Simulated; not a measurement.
Reaction: CN (SMILES [C]#N, doublet) → CN- (parent SMILES [C]#N, singlet) (an electron is taken up)
Each species at its own B3LYP-D3(BJ)/def2-TZVP minimum.

Total energies in hartree. Open shells are spin-unrestricted; no spin-orbit coupling. Correlated methods leave the cores frozen. No relativity. The UHF reference of CN ([C]#N, doublet) is spin-contaminated (<S^2> up to 0.37 over the pure value in the sets run).

```tsv
species	HF/aug-cc-pVTZ	CCSD(T)/aug-cc-pVTZ	HF/aug-cc-pVQZ	CCSD(T)/aug-cc-pVQZ	CCSDT(Q)/aug-cc-pVTZ
1: CN (SMILES N#[C], doublet)	-92.23620	-92.57063	-92.24184	-92.59174	-92.57516
2: CN- (parent SMILES N#[C], singlet)	-92.34253	-92.71269	-92.34786	-92.73516	-92.71414
```

Task: Work out the adiabatic electron affinity (0 K, harmonic B3LYP-D3(BJ) zero-point energies), positive where energy is released in eV: take Hartree-Fock from aug-cc-pVQZ, extrapolate the CCSD(T) correlation energy as X^-3 (X = 3, 4), and add CCSDT(Q) - CCSD(T) in aug-cc-pVTZ. The further terms named in the bracket sum to +0.00003 hartree. 1 hartree = 27.211 eV.

Result: 
Species 1: correlation (64·(-0.34990) - 27·(-0.33443))/37 = -0.36119; step -0.00453; E1 = -92.24184 + (-0.36119) + (-0.00453) = -92.60756
Species 2: correlation (64·(-0.38730) - 27·(-0.37016))/37 = -0.39981; step -0.00145; E2 = -92.34786 + (-0.39981) + (-0.00145) = -92.74912
+1·E1 -1·E2 +0.00003 = 0.14159 hartree = 3.85 eV.
